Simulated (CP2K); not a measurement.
# PM6 run of C4H4F2 (SMILES FCC1(F)C=C1)

Aim: the vertical electron affinity of C4H4F2 at PM6, from 2 runs. 

The calculation is run with CP2K 2026.2.

1 further run of the same task is left out (set aside as unsound or not needed).

## 1. The system as given

C4H4F2: 10 atoms, total charge 0, spin state singlet. As SMILES, `FCC1(F)C=C1`. The shape is that of a GFN2-xTB optimisation. This is one conformer, not always the lowest.

Bond lengths: F1–C2 1.376 Å, C2–C3 1.511 Å, C3–F4 1.393 Å, C3–C5 1.485 Å, C3–C6 1.483 Å, C5–C6 1.307 Å, C2–H7 1.095 Å, C2–H8 1.094 Å, C5–H9 1.061 Å, C6–H10 1.062 Å. Some angles: F1–C2–C3 110.8°, C2–C3–F4 110.9°, C2–C3–C5 123.8°, C2–C3–C6 124.5°, F4–C3–C5 117.1°, F4–C3–C6 117.0°, C5–C3–C6 52.2°, C3–C5–C6 63.8°, C3–C6–C5 63.9°, F1–C2–H7 106.3°.

## 2. Energy and gradient at PM6

molecule.xyz

```xyz
10

F     -0.689620    -1.508390     1.282110
C      0.124130    -1.263730     0.199530
C     -0.192370     0.078170    -0.417580
F     -0.874350    -0.078260    -1.621610
C     -0.481960     1.302930     0.370380
C      0.653900     1.287790    -0.275270
H      1.152530    -1.298280     0.573660
H     -0.051430    -2.066400    -0.522850
H     -1.194110     1.784310     0.992890
H      1.553290     1.761860    -0.581260
```

mol.inp

```
&GLOBAL
    PROJECT mol
    RUN_TYPE ENERGY_FORCE
    PRINT_LEVEL MEDIUM
&END GLOBAL
&FORCE_EVAL
    METHOD QUICKSTEP
    &DFT
        CHARGE 0
        MULTIPLICITY 1
        &QS
            METHOD PM6
            EPS_DEFAULT 1.0E-10
            &SE
                &COULOMB
                    CUTOFF [angstrom] 50
                    RC_RANGE [angstrom] 0
                &END COULOMB
                &EXCHANGE
                    CUTOFF [angstrom] 50
                    RC_RANGE [angstrom] 0
                &END EXCHANGE
            &END SE
        &END QS
        &POISSON
            PERIODIC NONE
            POISSON_SOLVER ANALYTIC
        &END POISSON
        &SCF
            SCF_GUESS ATOMIC
            EPS_SCF 1.0E-07
            MAX_SCF 100
            ADDED_MOS 8
            &DIAGONALIZATION
                ALGORITHM STANDARD
            &END DIAGONALIZATION
            &MIXING
                METHOD DIRECT_P_MIXING
                ALPHA 0.4
            &END MIXING
        &END SCF
        &PRINT
            &MOMENTS
                PERIODIC F
                REFERENCE COM
                MAX_MOMENT 1
            &END MOMENTS
            &MO ON
                ENERGIES T
                OCCUPATION_NUMBERS T
                NDIGITS 6
                &EACH
                    QS_SCF 0
                &END EACH
                ADD_LAST NUMERIC
            &END MO
            &HIRSHFELD OFF
            &END HIRSHFELD
        &END PRINT
    &END DFT
    &SUBSYS
        &CELL
            ABC [angstrom] 10.7 11.9 10.9
            PERIODIC NONE
        &END CELL
        &TOPOLOGY
            COORD_FILE_NAME molecule.xyz
            COORD_FILE_FORMAT XYZ
            &CENTER_COORDINATES
            &END CENTER_COORDINATES
        &END TOPOLOGY
    &END SUBSYS
    # extra output
    &PRINT
        &FORCES ON
        &END FORCES
    &END PRINT
&END FORCE_EVAL
```

Started as:

```console
$ OMP_NUM_THREADS=1 cp2k.psmp -i mol.inp -o mol.out
```

Log (excerpt; [...] marks lines left out):

```text
CP2K| version string:                                       CP2K version 2026.2
[...]
 GLOBAL| Method name                                                        CP2K
[...]
 GLOBAL| Run type                                                   ENERGY_FORCE
[...]
                             - Atoms:                                         10
[...]
                             - Spherical basis functions:                     28
[...]
 Number of electrons:                                                         34
[...]
     1 P_Mix/Diag. 0.40E+00    0.0     0.67516069       -47.1101793099 -4.71E+01
[...]
    23 DIIS/Diag.  0.85E-07    0.0     0.00000006       -54.5362010805 -8.53E-14
  *** SCF run converged in    23 steps ***
  Core-core repulsion energy [eV]:                           2917.83913314489337
  Core Hamiltonian energy [eV]:                             -2446.52221498334529
  Two-electron integral energy [eV]:                        -3910.64483968343347
  Electronic energy [eV]:                                   -4401.84463482506180
  Total energy [eV]:                                        -1484.00550168016844
  Atomic reference energy [eV]:                              1482.42700599400496
  Heat of formation [kcal/mol]:                               -36.40097815726131
[...]
 SE_DIPOLE| Moment [Debye]         -1.73646125      -0.74287487      -0.39874498
 SE_DIPOLE| Derivative [a.u.]       0.00000000       0.00000000       0.00000000
 ENERGY| Total FORCE_EVAL ( QS ) energy [hartree]            -54.536201080512711
 FORCES| Atomic forces [hartree/bohr]
 FORCES|   Atom     x               y               z               |f|
 FORCES|      1  3.94118871E-04  3.44810667E-03 -3.94046979E-03   5.25091149E-03
 FORCES|      2 -5.10640617E-03  1.99419347E-03 -4.06930931E-04   5.49707052E-03
 FORCES|      3 -1.66937908E-02 -2.11664029E-02 -1.92389820E-02   3.31185400E-02
 FORCES|      4  1.20305017E-02  3.67654512E-03  2.13282207E-02   2.47617236E-02
 FORCES|      5 -2.37688787E-02  1.53555750E-02  1.65884920E-02   3.28013924E-02
 FORCES|      6  2.75130340E-02  1.41984352E-02 -1.20937424E-02   3.32388509E-02
 FORCES|      7  6.66759367E-03 -1.05163611E-03  1.85494879E-03   7.00025563E-03
 FORCES|      8 -6.35051250E-05 -9.13270712E-03 -3.35912173E-03   9.73108786E-03
 FORCES|      9  2.38520244E-03 -3.41921069E-03 -2.09664122E-03   4.66648657E-03
 FORCES|     10 -3.35786991E-03 -3.90289858E-03  1.36422672E-03   5.32625780E-03
 FORCES| Sum     4.16333634E-17 -9.43689571E-16  9.99200722E-16
 FORCES| Total atomic force                                       1.37502197E-15
[...]
```

It took 0.22 s on 1 thread of Arm Neoverse V2, shared host.

## 3. The doublet anion, same level

molecule.xyz is that of step 2.

qs.inp

```
&GLOBAL
    PROJECT_NAME qs
    RUN_TYPE ENERGY_FORCE
    PRINT_LEVEL MEDIUM
&END GLOBAL
&FORCE_EVAL
    METHOD Quickstep
    &DFT
        CHARGE -1
        MULTIPLICITY 2
        SPIN_POLARIZED T
        &QS
            METHOD PM6
            EPS_DEFAULT 1.0E-10
            &SE
                &COULOMB
                    CUTOFF [angstrom] 50
                    RC_RANGE [angstrom] 0
                &END COULOMB
                &EXCHANGE
                    CUTOFF [angstrom] 50
                    RC_RANGE [angstrom] 0
                &END EXCHANGE
            &END SE
        &END QS
        &POISSON
            PERIODIC NONE
            POISSON_SOLVER ANALYTIC
        &END POISSON
        &SCF
            SCF_GUESS ATOMIC
            EPS_SCF 1.0E-07
            MAX_SCF 100
            ADDED_MOS 4
            &DIAGONALIZATION
                ALGORITHM STANDARD
            &END DIAGONALIZATION
            &MIXING
                METHOD DIRECT_P_MIXING
                ALPHA 0.4
            &END MIXING
        &END SCF
        &PRINT
            &MOMENTS
                PERIODIC F
                REFERENCE COM
                MAX_MOMENT 1
            &END MOMENTS
            &MO ON
                ENERGIES T
                OCCUPATION_NUMBERS T
                NDIGITS 6
                &EACH
                    QS_SCF 0
                &END EACH
                ADD_LAST NUMERIC
            &END MO
            &HIRSHFELD OFF
            &END HIRSHFELD
        &END PRINT
    &END DFT
    &SUBSYS
        &CELL
            ABC [angstrom] 10.7 11.9 10.9
            PERIODIC NONE
        &END CELL
        &TOPOLOGY
            COORD_FILE_NAME molecule.xyz
            COORD_FILE_FORMAT XYZ
            &CENTER_COORDINATES
            &END CENTER_COORDINATES
        &END TOPOLOGY
    &END SUBSYS
    &PRINT
        &FORCES ON
        &END FORCES
    &END PRINT
&END FORCE_EVAL
```

Started as:

```console
$ OMP_NUM_THREADS=1 cp2k.psmp qs.inp > qs.out
```

Log (excerpt; [...] marks lines left out):

```text
CP2K| version string:                                       CP2K version 2026.2
[...]
 GLOBAL| Method name                                                        CP2K
[...]
 GLOBAL| Run type                                                   ENERGY_FORCE
[...]
                             - Atoms:                                         10
[...]
                             - Spherical basis functions:                     28
[...]
 Number of electrons:                                                         18
[...]
     1 P_Mix/Diag. 0.40E+00    0.0     0.35929408       -47.4064445351 -4.74E+01
[...]
    29 DIIS/Diag.  0.78E-07    0.0     0.00000005       -54.5494505055 -4.55E-13
  *** SCF run converged in    29 steps ***
  Core-core repulsion energy [eV]:                           2917.83913314489337
  Core Hamiltonian energy [eV]:                             -2489.25290972111907
  Two-electron integral energy [eV]:                        -3825.90452058588835
  Electronic energy [eV]:                                   -4402.20517001406370
  Total energy [eV]:                                        -1484.36603686916987
  Atomic reference energy [eV]:                              1482.42700599400496
  Heat of formation [kcal/mol]:                               -44.71511778703842
[...]
 SE_DIPOLE| Moment [Debye]         -0.43578129       4.51710414      -0.18953145
 SE_DIPOLE| Derivative [a.u.]       0.00000000       0.00000000       0.00000000
 ENERGY| Total FORCE_EVAL ( QS ) energy [hartree]            -54.549450505492416
[...]
```

Wall time 0.26 s (1 thread of Arm Neoverse V2, shared host).

## 4. Outcome

Level: PM6.

| quantity | value |
| --- | --- |
| singlet C4H4F2: total energy | -54.53620 Eh |
| singlet C4H4F2: dipole moment | 1.93 D |
| singlet C4H4F2: HOMO energy | -11.24 eV |
| singlet C4H4F2: LUMO energy | 0.16 eV |
| singlet C4H4F2: HOMO–LUMO gap | 11.40 eV |
| singlet C4H4F2: heat of formation at this unrelaxed shape | -36.4 kcal/mol |
| singlet C4H4F2: largest force on an atom | 1.709 eV/Å |
| doublet anion: total energy | -54.54945 Eh |
| doublet anion: HOMO energy (highest over α and β) | -0.89 eV |
| doublet anion: LUMO energy (lowest over α and β) | 7.39 eV |
| doublet anion: heat of formation at this unrelaxed shape | -44.7 kcal/mol |
| doublet anion: largest force on an atom | 5.244 eV/Å |
| vertical electron affinity (to the doublet anion) | 0.361 eV |

At fixed nuclei the extra electron is bound by 0.36 eV (8.3 kcal/mol). The largest force (singlet C4H4F2) is 1.71 eV/Å: the shape isn't a stationary point for this species at this level. A minimal valence basis can't be trusted even for the sign of an electron affinity.
